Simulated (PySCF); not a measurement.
# How good is the calculation?

Geometry (Å), atoms numbered from 1 in this order:
```xyz
16

C     2.3598   -0.2819    0.2934
C     1.5162    0.3917    1.0605
O     0.2103    0.6753    0.8736
C    -0.4389    0.2148   -0.3061
C    -1.6633    1.1025   -0.5068
C    -0.8394   -1.2542   -0.1682
H     2.0895   -0.7355   -0.6429
H     3.3825   -0.3936    0.5994
H     1.8390    0.8281    1.9976
H     0.2413    0.3381   -1.1613
H    -2.3307    1.0084    0.3458
H    -1.3612    2.1428   -0.5951
H    -2.1928    0.8085   -1.4086
H    -1.3208   -1.5968   -1.0804
H     0.0334   -1.8728    0.0254
H    -1.5323   -1.3665    0.6625
```

- geometry: GFN2-xTB
- PBE0/pcSseg-1 with gauge-including orbitals
- code: PySCF 2.14.0 with density-fitted response routines
- a single conformation, no relativistic terms, no solvent, fast rotation and ring inversion assumed for equivalent nuclei

Reference values: measured (solution, not stated per compound (mostly CDCl3 or CCl4); Pretsch, Buehlmann, Badertscher, Structure Determination of Organic Compounds, 4th ed. (2009)).
| atoms | quantity | reference | computed | computed, scaled |
| --- | --- | --- | --- | --- |
| H10 | δ $^{1}$H | 4.06 | 4.17 | 4.02 |
| H11/H12/H13/H14/H15/H16 | δ $^{1}$H | 1.23 | 1.28 | 1.29 |

Computed shifts are σ(ref) − σ with the named reference compound (TMS for H and C) calculated as an isolated molecule at the same level. The measured values may be among those fitted. Shieldings were converted by linear fits to measured shifts (mostly CDCl3, TMS scale, for H and C): $^{1}$H: δ = 30.01 − 0.943σ (rms 0.17 ppm, 504 shifts, 0.18 ppm with the 4 outliers that the fit left out). Occasional misses reach two or three times the rms, and more in compound classes unlike the fitted ones.

Question: How far are the unscaled $^{1}$H shifts from the references?

Answer: Mean signed difference +0.08 ppm, mean absolute 0.08 ppm over 2 comparisons; the largest is +0.11 ppm at H10 (hydrogen on an sp3 CH bonded to O).

Time and hardware: the PBE0/pcSseg-1 NMR shielding run behind this (16 atoms in its input) took 13 s on one thread (processor not recorded).
